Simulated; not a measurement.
# triplet AlH3 at 6 levels

Wanted: a comparison of 6 runs (UHF/3-21G, U-r2SCAN0/3-21G, U-wB97X/3-21G, UHSE06/3-21G, UBHLYP/6-31G*, UCCSD/3-21G) of triplet AlH3. 

Program for the calculation: unnamed code.

74 further runs of the same task are left out: 3 that didn't finish, 71 set aside as unsound or not needed.

### 1 The molecule

AlH3: 4 atoms, total charge 0, spin state triplet. As SMILES of the parent species, `[AlH3]`. Geometry: relaxed at PBE0-D4/def2-TZVP. That shape belongs to the parent species and isn't relaxed for this state.

Bond lengths: Al1–H2 1.586 Å, Al1–H3 1.586 Å, Al1–H4 1.586 Å. Angles: H2–Al1–H3 120.0°, H2–Al1–H4 120.0°, H3–Al1–H4 120.0°.

### 2 A single-point energy at UHF/3-21G (run 1)

Contents of job.yaml:

```yaml
crystal:
  periodic: [false, false, false]
  atoms:
    - {symbol: Al, position_ang: [0.013700, -0.014800, -0.005100]}
    - {symbol: H, position_ang: [0.633200, 0.670900, 1.283600]}
    - {symbol: H, position_ang: [-1.340800, -0.832000, 0.105100]}
    - {symbol: H, position_ang: [0.749400, 0.115700, -1.403900]}
basis:
  gaussian:
    orbitals: 3-21G.json
magnetization:
  spin_polarized: true
  initial_magnetization: 2
hamiltonian:
  xc: hf
accuracy: high
```

The basis set 3-21G is read from a file made from the Basis Set Exchange's data (not shown).

Started as:

```
$ dft run job.yaml --threads 1 --pin off --max-ram 2610MiB --events-out events.jsonl --progress --plain --runs-dir runs
```

Log:

```text
Warning: RAYON_NUM_THREADS=1 ignored (pool sized by the plan → 1); use --threads N
Functional definition: HF
  name "HF"
  exchange = exact_x
  correlation = 0
374 factors; integrals over basis functions are off by at most 2.6e-9 eV
mean field evaluation 1: about -6587.0402 eV, gradient 6.8e0 eV
mean field evaluation 2: about -6587.0477 eV, gradient 6.8e0 eV
mean field evaluation 4: about -6587.7475 eV, gradient 1.1e0 eV
mean field evaluation 8: about -6587.8167 eV, gradient 1.7e-1 eV
mean field evaluation 16: about -6587.8230 eV, gradient 2.4e-2 eV
mean field evaluation 32: about -6587.7964 eV, gradient 4.0e-2 eV
mean field evaluation 64: about -6587.8159 eV, gradient 7.0e-2 eV
mean field evaluation 96: about -6587.0402 eV, gradient 6.8e0 eV
mean field -6587.82339432 eV, -242.0980443540 hartree, gradient 2.3e-8 eV, S^2 2.004846; 2 other end points of the search recorded, 0 dependent functions left out
reference -6587.82339432 eV, -242.0980443540 hartree; 9, 7 occupied and 10, 12 virtual orbitals, 374 factors
Total energy: -6587.82339432 eV, -242.0980443540 hartree
```

Run time: 0.14 s. Hardware: 1 thread of Arm Neoverse V2, shared host.

### 3 A single-point energy at U-r2SCAN0/3-21G (run 2)

Contents of molecule.yaml:

```yaml
crystal:
  periodic: [false, false, false]
  atoms:
    - {symbol: Al, position_ang: [0.013700, -0.014800, -0.005100]}
    - {symbol: H, position_ang: [0.633200, 0.670900, 1.283600]}
    - {symbol: H, position_ang: [-1.340800, -0.832000, 0.105100]}
    - {symbol: H, position_ang: [0.749400, 0.115700, -1.403900]}
basis:
  gaussian:
    orbitals: 3-21G.json
magnetization:
  spin_polarized: true
  initial_magnetization: 2
hamiltonian:
  xc: {name: r2SCAN0}
accuracy: high
```

The basis set 3-21G is read from a file made from the Basis Set Exchange's data (not shown).

Started as:

```
$ dft run molecule.yaml --threads 1 --pin off --max-ram 2610MiB --events-out events.jsonl --progress --plain --runs-dir runs
```

Log:

```text
Warning: RAYON_NUM_THREADS=1 ignored (pool sized by the plan → 1); use --threads N
Functional definition: r2SCAN0
  name "r2SCAN0"
  parameter a = 0.25
  parameter k0 = 0.174
  parameter k1 = 0.065
  parameter a1 = 4.9479
  exchange = (1 - a)*r2scan_x(k0 = k0, k1 = k1, a1 = a1) + a*exact_x
  correlation = r2scan_c
374 factors; integrals over basis functions are off by at most 2.6e-9 eV
mean field evaluation 1: about -6601.4875 eV, gradient 4.8e0 eV
mean field evaluation 2: about -6601.6401 eV, gradient 3.2e0 eV
mean field evaluation 4: about -6601.7912 eV, gradient 4.3e-1 eV
mean field evaluation 8: about -6601.7921 eV, gradient 4.4e-2 eV
mean field evaluation 16: about -6601.7925 eV, gradient 4.3e-4 eV
mean field evaluation 32: about -6601.7803 eV, gradient 2.4e-1 eV
mean field evaluation 64: about -6601.7923 eV, gradient 1.3e-8 eV
mean field -6601.79252192 eV, -242.6114003247 hartree, gradient 5.1e-8 eV, S^2 2.007489; 2 other end points of the search recorded, 0 dependent functions left out
reference -6601.79252462 eV, -242.6114004241 hartree; 9, 7 occupied and 10, 12 virtual orbitals, 374 factors
Total energy: -6601.79252462 eV, -242.6114004241 hartree
```

Wall time 11 s (1 thread of Arm Neoverse V2, shared host); peak memory 0.18 GiB.

### 4 The energy at U-wB97X/3-21G (run 3)

Contents of in.yaml:

```yaml
crystal:
  periodic: [false, false, false]
  atoms:
    - {symbol: Al, position_ang: [0.013700, -0.014800, -0.005100]}
    - {symbol: H, position_ang: [0.633200, 0.670900, 1.283600]}
    - {symbol: H, position_ang: [-1.340800, -0.832000, 0.105100]}
    - {symbol: H, position_ang: [0.749400, 0.115700, -1.403900]}
basis:
  gaussian:
    orbitals: 3-21G.json
hamiltonian:
  xc: {name: wB97X}
accuracy: high
magnetization:
  spin_polarized: true
  initial_magnetization: 2
```

The basis set 3-21G is read from a file made from the Basis Set Exchange's data (not shown).

Started as:

```
$ dft run in.yaml --threads 1 --pin off --max-ram 2610MiB --events-out events.jsonl --progress --plain --runs-dir runs
```

Log:

```text
Warning: RAYON_NUM_THREADS=1 ignored (pool sized by the plan → 1); use --threads N
Functional definition: wB97X
  name "wB97X"
  parameter omega = 0.3/bohr
  parameter cx = 0.157706
  parameter cx1 = 0.726479
  parameter cx2 = 1.04760
  parameter cx3 = -5.70635
  parameter cx4 = 13.2794
  parameter css1 = -4.33879
  parameter css2 = 18.2308
  parameter css3 = -31.7430
  parameter css4 = 17.2901
  parameter cos1 = 2.37031
  parameter cos2 = -11.3995
  parameter cos3 = 6.58405
  parameter cos4 = -3.78132
  exchange = spin_sum(e_x_unif_sr(omega)*poly(b97_u_x, 1 - cx, cx1, cx2, cx3, cx4)) + cx*exact_x_sr(omega)
      + exact_x_lr(omega)
  correlation = spin_sum(e_c_pw_same_spin*poly(b97_u_same, 1, css1, css2, css3, css4))
      + integral(e_c_pw_opposite_spin*poly(b97_u_opposite, 1, cos1, cos2, cos3, cos4))
374 factors; integrals over basis functions are off by at most 2.6e-9 eV
164 factors; integrals over basis functions are off by at most 1.6e-9 eV
mean field evaluation 1: about -6601.8372 eV, gradient 5.9e0 eV
mean field evaluation 2: about -6602.2584 eV, gradient 1.3e0 eV
mean field evaluation 4: about -6602.2887 eV, gradient 1.9e-1 eV
mean field evaluation 8: about -6602.2878 eV, gradient 1.5e-2 eV
mean field evaluation 16: about -6602.2882 eV, gradient 1.7e-2 eV
mean field evaluation 32: about -6602.2867 eV, gradient 5.7e-2 eV
mean field evaluation 64: about -6602.2886 eV, gradient 1.2e-5 eV
mean field -6602.28863054 eV, -242.6296319804 hartree, gradient 5.7e-8 eV, S^2 2.006103; 4 other end points of the search recorded, 0 dependent functions left out
reference -6602.28862913 eV, -242.6296319286 hartree; 9, 7 occupied and 10, 12 virtual orbitals, 374 factors
Total energy: -6602.28862913 eV, -242.6296319286 hartree
```

Run time: 40 s. Hardware: 1 thread of Arm Neoverse V2, shared host; peak memory 0.33 GiB.

Runs 4 to 5 aren't shown in full; the table further down has their settings and results.

### 5 The energy at UCCSD/3-21G (run 6)

Contents of input.yaml:

```yaml
crystal:
  periodic: [false, false, false]
  atoms:
    - {symbol: Al, position_ang: [0.013700, -0.014800, -0.005100]}
    - {symbol: H, position_ang: [0.633200, 0.670900, 1.283600]}
    - {symbol: H, position_ang: [-1.340800, -0.832000, 0.105100]}
    - {symbol: H, position_ang: [0.749400, 0.115700, -1.403900]}
basis:
  gaussian: {orbitals: 3-21G.json}
magnetization: {spin_polarized: true, initial_magnetization: 2}
scf: {omitted_lower_state_checks: [cluster_reference, increment]}
correlation: {method: ccsd, frozen_orbitals: {Al: 5, H: 0}}
accuracy: high
```

The basis set 3-21G is read from a file made from the Basis Set Exchange's data (not shown).

Started as:

```
$ dft run input.yaml --threads 1 --pin off --max-ram 2610MiB --events-out events.jsonl --progress --plain --runs-dir runs
```

Log:

```text
Warning: RAYON_NUM_THREADS=1 ignored (pool sized by the plan → 1); use --threads N
[... 4 set-up lines as earlier in the session ...]
these checks for a lower state are left out or cut short: cluster_reference, increment
374 factors; integrals over basis functions are off by at most 2.6e-9 eV
mean field evaluation 1: about -6587.0402 eV, gradient 6.8e0 eV
mean field evaluation 2: about -6587.0477 eV, gradient 6.8e0 eV
mean field evaluation 4: about -6587.7475 eV, gradient 1.1e0 eV
mean field evaluation 8: about -6587.8167 eV, gradient 1.7e-1 eV
mean field evaluation 16: about -6587.8230 eV, gradient 2.4e-2 eV
mean field evaluation 32: about -6587.8230 eV, gradient 4.7e-2 eV
mean field -6587.82339432 eV, -242.0980443540 hartree, gradient 2.3e-8 eV, S^2 2.004846; 4 other end points of the search recorded, 0 dependent functions left out
5 core orbitals not correlated: weight in the atoms' cores, before any rotation towards them, 1.000 or more for the frozen orbitals, at most 0.000 for the correlated occupied ones
reference -6587.82339432 eV, -242.0980443540 hartree; 4, 2 occupied and 10, 12 virtual orbitals, 374 factors
second order -1.02211022 eV of doubles, -0.00000000 eV of singles
cycle   1  -1.34260847 eV  change   -3.2e-1 eV  update   6.5e-2
cycle   2  -1.58109039 eV  change   -2.4e-1 eV  update   4.0e-2
cycle   3  -1.62329102 eV  change   -4.2e-2 eV  update   2.1e-2
cycle   4  -1.65261305 eV  change   -2.9e-2 eV  update   9.9e-3
cycle   5  -1.65293171 eV  change   -3.2e-4 eV  update   3.1e-3
cycle   6  -1.65385456 eV  change   -9.2e-4 eV  update   1.4e-3
cycle   7  -1.65555194 eV  change   -1.7e-3 eV  update   5.2e-4
cycle   8  -1.65486502 eV  change    6.9e-4 eV  update   2.0e-4
cycle   9  -1.65505066 eV  change   -1.9e-4 eV  update   7.7e-5
cycle  10  -1.65508653 eV  change   -3.6e-5 eV  update   2.4e-5
cycle  11  -1.65509718 eV  change   -1.1e-5 eV  update   9.1e-6
cycle  12  -1.65509443 eV  change    2.7e-6 eV  update   3.7e-6
cycle  13  -1.65509492 eV  change   -4.8e-7 eV  update   1.2e-6
cycle  14  -1.65509469 eV  change    2.3e-7 eV  update   4.9e-7
cycle  15  -1.65509483 eV  change   -1.5e-7 eV  update   3.2e-7
cycle  16  -1.65509495 eV  change   -1.2e-7 eV  update   3.1e-7
cycle  17  -1.65509481 eV  change    1.4e-7 eV  update   3.1e-7
cycle  18  -1.65509481 eV  change    4.6e-9 eV  update   3.0e-7
cycle  19  -1.65509490 eV  change   -9.2e-8 eV  update   2.9e-7
cycle  20  -1.65509499 eV  change   -9.5e-8 eV  update   2.8e-7
cycle  21  -1.65509490 eV  change    9.1e-8 eV  update   2.1e-7
cycle  22  -1.65509483 eV  change    7.8e-8 eV  update   7.9e-8
cycle  23  -1.65509483 eV  change  -3.7e-10 eV  update   3.0e-8
cycle  24  -1.65509482 eV  change    2.6e-9 eV  update   1.3e-8
cycle  25  -1.65509482 eV  change    6.8e-9 eV  update   4.7e-9
cycle  26  -1.65509481 eV  change    1.7e-9 eV  update   1.6e-9
cycle  27  -1.65509481 eV  change   7.7e-10 eV  update  5.6e-10
cycle  28  -1.65509481 eV  change   3.7e-10 eV  update  2.4e-10
cycle  29  -1.65509481 eV  change   3.5e-10 eV  update  1.2e-10
Total energy: -6589.47848913 eV, -242.1588679666 hartree
Checks for a lower state left out: cluster_reference, increment
```

Wall time 0.22 s (1 thread of Arm Neoverse V2, shared host).

### 6 The series

| run | level | frozen core orbitals | energy (Eh) | ⟨S²⟩ | wall time |
| --- | --- | --- | --- | --- | --- |
| 1 | UHF/3-21G | – | -242.098044 | 2.005 | 0.14 s |
| 2 | U-r2SCAN0/3-21G | – | -242.611400 | 2.007 | 11 s |
| 3 | U-wB97X/3-21G | – | -242.629632 | 2.006 | 40 s |
| 4 | UHSE06/3-21G | – | -242.529964 | 2.004 | 4.5 s |
| 5 | UBHLYP/6-31G* (spherical functions) | – | -243.981133 | 2.028 | 3 s |
| 6 | UCCSD/3-21G | 5 | -242.158868 | 2.005 | 0.22 s |

### 7 Summary of results

| quantity | value |
| --- | --- |
| run 6: total energy | -242.15887 Eh |
| run 6: correlation energy (5 core orbitals frozen) | -60.8 mEh |
| run 6: ⟨S²⟩ of the reference determinant | 2.005 |
| run 6: T1 diagnostic | 0.047 |

Totals of different functionals can't be ranked against each other. All runs together took 59 s, the longest 40 s.
